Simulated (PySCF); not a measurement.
Job for PySCF: R-HF/STO-3G on C2H2 (SMILES C#C).

```python
from pyscf import gto, scf, dft, mp
from pyscf.data.elements import chemcore

mol = gto.M(
    atom='''
    C     0.13515830    0.80273764    0.53672187
    C     0.22527198   -0.38889827    0.45588255
    H     0.05846152    1.86120077    0.60604576
    H     0.30894431   -1.44645933    0.38108975
    ''',
    basis='sto-3g',
    charge=0, spin=0, verbose=3, max_memory=1800)
mf = scf.RHF(mol)
mf.conv_tol = 1e-8
mf.max_cycle = 100
mf.kernel()
if not mf.converged:
    mf = mf.newton().run(mf.mo_coeff, mf.mo_occ)
```

Predict the final total energy.

-75.8538 hartree.
